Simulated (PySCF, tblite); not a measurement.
# C₂HClF₂: metal-cation adducts, NMR shifts, part 4 of 4

tblite 0.8.0 and PySCF 2.14.0. Atoms count from 0. Earlier steps stand in the parts before.

## 27. Single point (C₂HClF₂Rb+): wB97X-D3(BJ)/def2-TZVP

Geometry: PBE0-D3(BJ)/def2-SVP.

Job settings and geometry (Å):

```
{"job": {"kind": "sp", "xc": "wB97X", "basis": "def2-TZVP", "d3": "d3bj", "grid": 2}, "charge": 1, "multiplicity": 1}
F     -1.158055     1.340373     0.728945
C     -0.838821     0.138113     0.258966
F     -1.848330    -0.664898     0.299808
C      0.372016    -0.169207    -0.190855
Cl     1.657084     0.978013    -0.196772
H      0.599369    -1.164811    -0.571540
Rb     0.256241     3.862833     0.886254
```

Log:

```text
coarse grid: 37840 points
cycle   1  E = -760.6966489121  dE = -1.588e+00  |g| = 7.786e-01  |ddm| = 3.028e+00
cycle   2  E = -760.7209665198  dE = -2.432e-02  |g| = 7.806e-01  |ddm| = 8.585e-01
cycle   3  E = -760.8150210036  dE = -9.405e-02  |g| = 7.931e-02  |ddm| = 3.440e-01
cycle   4  E = -760.8159180640  dE = -8.971e-04  |g| = 2.749e-02  |ddm| = 6.432e-02
cycle   5  E = -760.8160712791  dE = -1.532e-04  |g| = 7.744e-03  |ddm| = 2.428e-02
cycle   6  E = -760.8160870718  dE = -1.579e-05  |g| = 2.298e-03  |ddm| = 8.517e-03
cycle   7  E = -760.8160892146  dE = -2.143e-06  |g| = 1.104e-03  |ddm| = 4.129e-03
final grid: 76792 points
cycle   8  E = -760.8159478807  dE = -7.307e-06  |g| = 1.182e-03  |ddm| = 5.576e-03
cycle   9  E = -760.8159479298  dE = -4.908e-08  |g| = 1.059e-03  |ddm| = 1.364e-03
cycle  10  E = -760.8159481640  dE = -2.342e-07  |g| = 1.176e-04  |ddm| = 6.385e-04
cycle  11  E = -760.8159481681  dE = -4.074e-09  |g| = 5.852e-05  |ddm| = 1.481e-04
converged SCF energy = -760.8159481681
```

Run time: 16 s. Hardware: 1 thread of Arm Neoverse N1, shared host; peak memory 0.82 GiB.

## 28. Single point (Rb+): wB97X-D3(BJ)/def2-TZVP

Geometry: atom.

Job settings and geometry (Å):

```
{"job": {"kind": "sp", "xc": "wB97X", "basis": "def2-TZVP", "d3": "d3bj", "grid": 2}, "charge": 1, "multiplicity": 1}
Rb     0.000000     0.000000     0.000000
```

Log:

```text
coarse grid: 8088 points
cycle   1  E = -23.9480208715  dE = -2.609e+00  |g| = 2.319e-01  |ddm| = 2.185e+00
cycle   2  E = -23.9567772440  dE = -8.756e-03  |g| = 2.760e-02  |ddm| = 3.890e-01
cycle   3  E = -23.9569342887  dE = -1.570e-04  |g| = 2.444e-03  |ddm| = 5.587e-02
cycle   4  E = -23.9569362479  dE = -1.959e-06  |g| = 1.346e-04  |ddm| = 4.340e-03
final grid: 14048 points
cycle   5  E = -23.9569224816  dE = -3.845e-09  |g| = 1.562e-05  |ddm| = 3.263e-04
converged SCF energy = -23.9569224816
```

Run time: 0.24 s. Hardware: 1 thread of Arm Neoverse N1, shared host.

## 29. Metal-cation adducts: wB97X-D3(BJ)/def2-TZVP

This step combines the energies above: geometries from PBE0-D3(BJ)/def2-SVP, zero-point and thermal terms from PBE0-D3(BJ)/def2-SVP.

Job settings and geometry (Å):

```
{"job": {"kind": "mc", "partners": ["Be2+", "Li+", "Rb+"], "geom": {"xc": "PBE0", "basis": "def2-SVP", "d3": "d3bj", "grid": 1}, "hess": 1, "level": {"xc": "wB97X", "basis": "def2-TZVP", "d3": "d3bj"}}, "charge": 0, "multiplicity": 1}
F     -0.568690     1.525081     0.569341
C     -0.568029     0.270119     0.218230
F     -1.747293    -0.274652     0.378640
C      0.483521    -0.399505    -0.247265
Cl     2.019164     0.332603    -0.453702
H      0.385667    -1.451828    -0.511155
```

Output (the driver's rows laid out field by field):

```text
metal-cation adducts, wB97X-D3(BJ)/def2-TZVP // PBE0-D3(BJ)/def2-SVP

row 1
  formula                 C2HBeClF2
  charge                  2
  multiplicity            1
  smiles                  FC(F)=CCl.[Be+2]
  kept                    yes
  pieces                  1
  point_group             C1
  partner                 Be2+
  start_atom              1
  bound_to                0 F 1.347; 1 C 1.856
  nearest                 0 F 1.347
  parent_bonds_kept       no
  electronic              635.05
  enthalpy                635.61
  free_energy             610.94
  partner_charge          1.66

row 2
  formula                 C2HBeClF2
  charge                  2
  multiplicity            1
  smiles                  FC(F)=CCl.[Be+2]
  kept                    yes
  pieces                  1
  point_group             C1
  partner                 Be2+
  start_atom              3
  bound_to                3 C 1.755; 4 Cl 1.985
  nearest                 3 C 1.755
  parent_bonds_kept       yes
  electronic              713.33
  enthalpy                709.06
  free_energy             674.82
  partner_charge          1.725

row 3
  formula                 C2HClF2Li
  charge                  1
  multiplicity            1
  smiles                  FC(F)=CCl.[Li+]
  kept                    yes
  pieces                  1
  point_group             Cs
  partner                 Li+
  start_atom              0
  bound_to                0 F 1.903; 4 Cl 2.41
  nearest                 0 F 1.903
  parent_bonds_kept       yes
  electronic              114.43
  enthalpy                112.72
  free_energy             80.58
  partner_charge          0.89

row 4
  formula                 C2HClF2Rb
  charge                  1
  multiplicity            1
  smiles                  FC(F)=CCl.[Rb+]
  kept                    yes
  pieces                  1
  point_group             C1
  partner                 Rb+
  start_atom              0
  bound_to                0 F 2.896; 4 Cl 3.385
  nearest                 0 F 2.896
  parent_bonds_kept       yes
  electronic              51.1
  enthalpy                50.07
  free_energy             20.7
```

Wall time 15 min (1 thread of Arm Neoverse N1, shared host).

Some single points behind these values are not shown above.

Energy given off on binding (kJ/mol, gas phase, 298 K for the thermal columns):

| partner | nearest atom | electronic | enthalpy | free energy |
| --- | --- | --- | --- | --- |
| Be2+ at F0 | F0, 1.35 Å (parent rearranged) | 635.0 | 635.6 | 610.9 |
| Be2+ at C3 | C3, 1.75 Å | 713.3 | 709.1 | 674.8 |
| Li+ | F0, 1.90 Å | 114.4 | 112.7 | 80.6 |
| Rb+ | F0, 2.90 Å | 51.1 | 50.1 | 20.7 |

## 30. NMR shifts: GIAO PBE0/pcSseg-1

Job settings and geometry (Å):

```
{"job": {"kind": "nmr", "xc": "PBE0", "basis": "pcSseg-1", "pop": false}, "charge": 0, "multiplicity": 1}
F     -0.568690     1.525081     0.569341
C     -0.568029     0.270119     0.218230
F     -1.747293    -0.274652     0.378640
C      0.483521    -0.399505    -0.247265
Cl     2.019164     0.332603    -0.453702
H      0.385667    -1.451828    -0.511155
```

Method: GIAO PBE0/pcSseg-1 NMR shielding, non-relativistic, gas phase.

Log:

```text
coarse grid: 6592 points
cycle   1  E = -736.0794288113  dE =  8.305e-01  |g| = 6.108e-01  |ddm| = 2.343e+00
cycle   2  E = -736.0111295202  dE =  6.830e-02  |g| = 8.873e-01  |ddm| = 8.783e-01
cycle   3  E = -736.1454233228  dE = -1.343e-01  |g| = 4.309e-02  |ddm| = 5.328e-01
cycle   4  E = -736.1456553294  dE = -2.320e-04  |g| = 3.006e-02  |ddm| = 6.293e-02
cycle   5  E = -736.1458580639  dE = -2.027e-04  |g| = 7.431e-03  |ddm| = 2.762e-02
cycle   6  E = -736.1458691602  dE = -1.110e-05  |g| = 1.108e-03  |ddm| = 5.222e-03
cycle   7  E = -736.1458694012  dE = -2.410e-07  |g| = 4.146e-04  |ddm| = 1.054e-03
final grid: 62744 points
cycle   8  E = -736.1857407979  dE = -2.230e-05  |g| = 4.551e-03  |ddm| = 1.394e-02
cycle   9  E = -736.1857378445  dE =  2.953e-06  |g| = 5.893e-03  |ddm| = 6.680e-03
cycle  10  E = -736.1857445161  dE = -6.672e-06  |g| = 9.598e-04  |ddm| = 4.246e-03
cycle  11  E = -736.1857446544  dE = -1.383e-07  |g| = 2.471e-04  |ddm| = 8.712e-04
cycle  12  E = -736.1857446677  dE = -1.322e-08  |g| = 7.525e-05  |ddm| = 2.492e-04
cycle  13  E = -736.1857446689  dE = -1.265e-09  |g| = 1.434e-05  |ddm| = 6.154e-05
cycle  14  E = -736.1857446690  dE = -4.115e-11  |g| = 4.081e-06  |ddm| = 1.441e-05
converged SCF energy = -736.1857446690

GIAO shielding tensors (ppm)
atom      isotropic    diamagn.    paramagn.     s11        s22        s33       span
  0 F      258.799     471.610    -212.811    201.061    286.170    289.166     88.105
  1 C       16.413     247.517    -231.103    -76.169     53.812     71.597    147.766
  2 F      264.315     472.005    -207.690    219.091    261.239    312.615     93.524
  3 C       97.936     254.545    -156.609     47.810    110.424    135.573     87.763
  4 Cl     852.940    1145.232    -292.292    727.610    844.016    987.195    259.585
  5 H       26.238      28.820      -2.582     21.211     26.664     30.839      9.628
```

Run time: 7.2 s. Hardware: 1 thread of Arm Neoverse N1, shared host.

Shifts follow as δ = σ(reference) − σ, with reference shieldings (ppm) from runs at the same level and on the same kind of geometry: ¹H TMS 31.27, ¹³C TMS 184.4, ¹⁹F CFCl3 177.2, ³⁵Cl HCl 943. The references are single molecules in the gas phase, so shifts against H2O, NH3, PH3, H3PO4 or CFCl3 are not on the usual liquid scales and can be off by tens of ppm.

| atoms | environment | σ (ppm) | δ (ppm) | δ scaled to CDCl3 |
| --- | --- | --- | --- | --- |
| C1 | fully substituted alkene carbon | 16.4 | 168.0 | 162.6 |
| C3 | alkene CH | 97.9 | 86.5 | 83.5 |
| H5 | hydrogen on an alkene CH | 26.24 | 5.03 | 4.98 |
| F0 | vinylic fluorine | 258.8 | -81.6 | – |
| F2 | vinylic fluorine | 264.3 | -87.1 | – |
| Cl4 | chlorine bonded to C | 853 | 90 | – |

The scaled column applies a straight-line fit of computed shieldings to shifts measured in CDCl3, with any fitted terms for Cl, Br or S neighbours, and one for carbons that bear F (root-mean-square error 0.21 ppm for H, 2.0 ppm for C).

## 31. NMR shifts (C2HBeClF2 (+2)): GIAO PBE0/pcSseg-1

Job settings and geometry (Å):

```
{"job": {"kind": "nmr", "xc": "PBE0", "basis": "pcSseg-1", "pop": false}, "charge": 2, "multiplicity": 1}
F     -1.715408     2.672747    -0.834437
C     -0.556264    -0.151368     0.085187
F     -1.176312    -0.935051     0.815226
C      0.799942    -0.657146    -0.344326
Cl     2.123567    -0.366926     0.485118
H      0.856965    -1.210904    -1.316862
Be    -1.364052     1.446492    -0.402465
```

Method: GIAO PBE0/pcSseg-1 NMR shielding, non-relativistic, gas phase.

Log:

```text
coarse grid: 7656 points
cycle   1  E = -749.7413354557  dE =  1.842e+00  |g| = 9.785e-01  |ddm| = 2.477e+00
cycle   2  E = -742.1472873706  dE =  7.594e+00  |g| = 3.753e+00  |ddm| = 2.948e+00
cycle   3  E = -749.8327260077  dE = -7.685e+00  |g| = 9.174e-01  |ddm| = 2.771e+00
cycle   4  E = -749.9538377637  dE = -1.211e-01  |g| = 3.896e-01  |ddm| = 4.490e-01
cycle   5  E = -749.9859681986  dE = -3.213e-02  |g| = 1.530e-01  |ddm| = 2.903e-01
cycle   6  E = -749.9910283988  dE = -5.060e-03  |g| = 4.581e-02  |ddm| = 1.394e-01
cycle   7  E = -749.9914252937  dE = -3.969e-04  |g| = 2.034e-02  |ddm| = 4.708e-02
cycle   8  E = -749.9915046551  dE = -7.936e-05  |g| = 9.066e-03  |ddm| = 1.769e-02
cycle   9  E = -749.9915206336  dE = -1.598e-05  |g| = 1.283e-03  |ddm| = 6.724e-03
cycle  10  E = -749.9915210386  dE = -4.050e-07  |g| = 4.093e-04  |ddm| = 1.452e-03
final grid: 73776 points
cycle  11  E = -750.0306961496  dE = -6.915e-05  |g| = 4.247e-03  |ddm| = 1.405e-02
cycle  12  E = -750.0306905483  dE =  5.601e-06  |g| = 6.219e-03  |ddm| = 6.566e-03
cycle  13  E = -750.0306991130  dE = -8.565e-06  |g| = 1.390e-03  |ddm| = 5.043e-03
cycle  14  E = -750.0306994933  dE = -3.803e-07  |g| = 3.126e-04  |ddm| = 1.315e-03
cycle  15  E = -750.0306995111  dE = -1.774e-08  |g| = 1.417e-04  |ddm| = 2.899e-04
cycle  16  E = -750.0306995144  dE = -3.300e-09  |g| = 3.308e-05  |ddm| = 7.822e-05
cycle  17  E = -750.0306995146  dE = -2.303e-10  |g| = 6.204e-06  |ddm| = 2.884e-05
converged SCF energy = -750.0306995146

GIAO shielding tensors (ppm)
atom      isotropic    diamagn.    paramagn.     s11        s22        s33       span
  0 F      217.355     467.342    -249.987     74.167    144.301    433.596    359.428
  1 C     -174.308     251.077    -425.385   -493.198    -87.460     57.735    550.933
  2 F     -323.977     464.572    -788.548   -975.730   -414.085    417.885   1393.616
  3 C     -123.469     257.485    -380.954   -258.717   -216.061    104.372    363.088
  4 Cl    -443.846    1142.451   -1586.297  -1694.794   -494.898    858.154   2552.948
  5 H       18.372      22.561      -4.189     12.107     20.260     22.749     10.642
  6 Be     106.139     142.518     -36.379     80.598     83.459    154.361     73.764
```

It took 9.9 s on 1 thread of Arm Neoverse N1, shared host.

Shifts follow as δ = σ(reference) − σ, with reference shieldings (ppm) from runs at the same level and on the same kind of geometry: ¹H TMS 31.27, ¹³C TMS 184.4, ¹⁹F CFCl3 177.2, ³⁵Cl HCl 943. The references are single molecules in the gas phase, so shifts against H2O, NH3, PH3, H3PO4 or CFCl3 are not on the usual liquid scales and can be off by tens of ppm.

| atoms | environment | σ (ppm) | δ (ppm) |
| --- | --- | --- | --- |
| C1 | carbon bonded to C, Be, F | -174.3 | 358.7 |
| C3 | carbon bonded to C, Cl, H | -123.5 | 307.9 |
| H5 | hydrogen on a carbon bonded to C, Cl | 18.37 | 12.89 |
| F2 | fluorine bonded to C | -324.0 | 501.2 |
| F0 | fluorine bonded to Be | 217.4 | -40.1 |
| Cl4 | chlorine bonded to C | -444 | 1387 |
| Be6 | Be bonded to C, F | 106 | – |

## 32. NMR shifts (C2HClF2Li+): GIAO PBE0/pcSseg-1

Job settings and geometry (Å):

```
{"job": {"kind": "nmr", "xc": "PBE0", "basis": "pcSseg-1", "pop": false}, "charge": 1, "multiplicity": 1}
F     -1.216711     1.299040     0.555142
C     -0.706058     0.053056     0.404351
F     -1.537759    -0.834286     0.792325
C      0.512244    -0.116528    -0.091195
Cl     1.452074     1.261575    -0.552944
H      0.968480    -1.097300    -0.230963
Li    -0.228804     2.860648     0.099990
```

Method: GIAO PBE0/pcSseg-1 NMR shielding, non-relativistic, gas phase.

Log:

```text
coarse grid: 7664 points
cycle   1  E = -743.3827138605  dE =  1.148e+00  |g| = 6.122e-01  |ddm| = 2.387e+00
cycle   2  E = -743.3169244411  dE =  6.579e-02  |g| = 8.843e-01  |ddm| = 8.369e-01
cycle   3  E = -743.4512360126  dE = -1.343e-01  |g| = 5.011e-02  |ddm| = 5.025e-01
cycle   4  E = -743.4515338855  dE = -2.979e-04  |g| = 3.219e-02  |ddm| = 5.938e-02
cycle   5  E = -743.4517670138  dE = -2.331e-04  |g| = 1.003e-02  |ddm| = 2.888e-02
cycle   6  E = -743.4517859332  dE = -1.892e-05  |g| = 1.699e-03  |ddm| = 7.170e-03
cycle   7  E = -743.4517864835  dE = -5.503e-07  |g| = 5.207e-04  |ddm| = 1.655e-03
final grid: 73592 points
cycle   8  E = -743.4818329906  dE = -1.429e-04  |g| = 5.676e-03  |ddm| = 2.507e-02
cycle   9  E = -743.4818336538  dE = -6.632e-07  |g| = 4.975e-03  |ddm| = 6.274e-03
cycle  10  E = -743.4818377965  dE = -4.143e-06  |g| = 2.014e-03  |ddm| = 4.291e-03
cycle  11  E = -743.4818385262  dE = -7.297e-07  |g| = 3.327e-04  |ddm| = 1.442e-03
cycle  12  E = -743.4818385485  dE = -2.233e-08  |g| = 1.115e-04  |ddm| = 3.470e-04
cycle  13  E = -743.4818385512  dE = -2.715e-09  |g| = 3.583e-05  |ddm| = 1.063e-04
cycle  14  E = -743.4818385515  dE = -2.525e-10  |g| = 9.129e-06  |ddm| = 2.961e-05
converged SCF energy = -743.4818385515

GIAO shielding tensors (ppm)
atom      isotropic    diamagn.    paramagn.     s11        s22        s33       span
  0 F      279.463     472.032    -192.569    245.738    272.105    320.545     74.806
  1 C       15.553     248.534    -232.982    -71.387     47.260     70.786    142.173
  2 F      251.191     468.709    -217.518    216.932    268.006    268.634     51.702
  3 C       92.373     254.939    -162.566     45.024     97.835    134.260     89.236
  4 Cl     834.230    1145.378    -311.147    735.065    809.534    958.092    223.026
  5 H       24.987      27.288      -2.300     19.987     25.002     29.974      9.987
  6 Li      92.788      97.281      -4.494     87.353     93.323     97.686     10.333
```

Run time: 10 s. Hardware: 1 thread of Arm Neoverse N1, shared host.

Shifts follow as δ = σ(reference) − σ, with reference shieldings (ppm) from runs at the same level and on the same kind of geometry: ¹H TMS 31.27, ¹³C TMS 184.4, ¹⁹F CFCl3 177.2, ³⁵Cl HCl 943. The references are single molecules in the gas phase, so shifts against H2O, NH3, PH3, H3PO4 or CFCl3 are not on the usual liquid scales and can be off by tens of ppm.

| atoms | environment | σ (ppm) | δ (ppm) |
| --- | --- | --- | --- |
| C1 | carbon bonded to C, 2 F | 15.6 | 168.9 |
| C3 | carbon bonded to C, Cl, H | 92.4 | 92.0 |
| H5 | hydrogen on a carbon bonded to C, Cl | 24.99 | 6.28 |
| F2 | fluorine bonded to C | 251.2 | -73.9 |
| F0 | fluorine bonded to C, Li | 279.5 | -102.2 |
| Cl4 | chlorine bonded to C, Li | 834 | 109 |
| Li6 | lithium bonded to Cl, F | 92.8 | – |

## 33. Spectra of the species

Job settings and geometry (Å):

```
{"job": {"kind": "mc", "partners": ["Be2+", "Li+", "Rb+"], "geom": {"xc": "PBE0", "basis": "def2-SVP", "d3": "d3bj", "grid": 1}, "hess": 1, "level": {"xc": "wB97X", "basis": "def2-TZVP", "d3": "d3bj"}, "spectra": true}, "charge": 0, "multiplicity": 1}
F     -0.568690     1.525081     0.569341
C     -0.568029     0.270119     0.218230
F     -1.747293    -0.274652     0.378640
C      0.483521    -0.399505    -0.247265
Cl     2.019164     0.332603    -0.453702
H      0.385667    -1.451828    -0.511155
```

Log:

```text
nmr FC(F)=CCl +0: GIAO PBE0/pcSseg-1 NMR shielding, non-relativistic, gas phase
nmr FC(F)=CCl.[Be+2] +2: GIAO PBE0/pcSseg-1 NMR shielding, non-relativistic, gas phase
nmr FC(F)=CCl.[Li+] +1: GIAO PBE0/pcSseg-1 NMR shielding, non-relativistic, gas phase
```

Run time: 28 s. Hardware: 1 thread of Arm Neoverse N1, shared host.

This step only lists the spectra that were run on the species above.

## 34. Results

What follows sums up all 4 parts.

```
                                                   quantity                  value
                  strongest single infrared mode (GFN2-xTB)  1737 cm⁻¹, 158 km/mol
                               zero-point energy (GFN2-xTB)          16.4 kcal/mol
                                                point group                     Cs
                       rotational constants (main isotopes)  10.78, 2.29, 1.89 GHz
                      surface potential, least and greatest     -0.36 V and 1.51 V
binding enthalpy (−ΔH), Be2+ at F0 (wB97X-D3(BJ)/def2-TZVP)           635.6 kJ/mol
binding enthalpy (−ΔH), Be2+ at C3 (wB97X-D3(BJ)/def2-TZVP)           709.1 kJ/mol
       binding enthalpy (−ΔH), Li+ (wB97X-D3(BJ)/def2-TZVP)           112.7 kJ/mol
       binding enthalpy (−ΔH), Rb+ (wB97X-D3(BJ)/def2-TZVP)            50.1 kJ/mol
                     ¹³C shifts against TMS (PBE0/pcSseg-1)        168.0, 86.5 ppm
                      ¹H shifts against TMS (PBE0/pcSseg-1)               5.03 ppm
                   ¹⁹F shifts against CFCl3 (PBE0/pcSseg-1)       -81.6, -87.1 ppm
                    ³⁵Cl shifts against HCl (PBE0/pcSseg-1)                 90 ppm
```

What this shows: No mode is imaginary among the 12: a minimum at this level. The strongest single mode, at 1737 cm⁻¹, moves mainly C1 and C3. GFN2-xTB is a fitted tight-binding method: band positions and strengths are rough. Its intensities can rank the bands wrongly. The optimisation took 7 steps and gained 0.020 eV; among the close pairs (by a distance rule), C1–F2 changed most, from 1.327 to 1.309 Å (PBE0/def2-SVP). Steps that list no spin-orbit terms leave them out, which matters at and beside the heavy atoms. At wB97X-D3(BJ)/def2-TZVP the binding enthalpy (−ΔH) runs from 50.1 kJ/mol (Rb+) to 709.1 kJ/mol (Be2+ at C3). At PBE0/pcSseg-1: Shielding is most anisotropic at Cl4 (span 260 ppm, paramagnetic term -292 ppm).
